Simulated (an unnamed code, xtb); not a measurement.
Molecule: O2, charge 0, multiplicity 3. SMILES: O=O

Atoms: O1, O2. Bonds: O1-O2.

Optimised bond lengths (Å) and angles (degrees) at several levels: GFN2-xTB with xtb; HF/def2-TZVP with the unnamed code; PBE0/def2-TZVP with the unnamed code.

```tsv
coordinate	GFN2-xTB	HF/def2-TZVP	PBE0/def2-TZVP
O1-O2	1.210	1.158	1.193
```
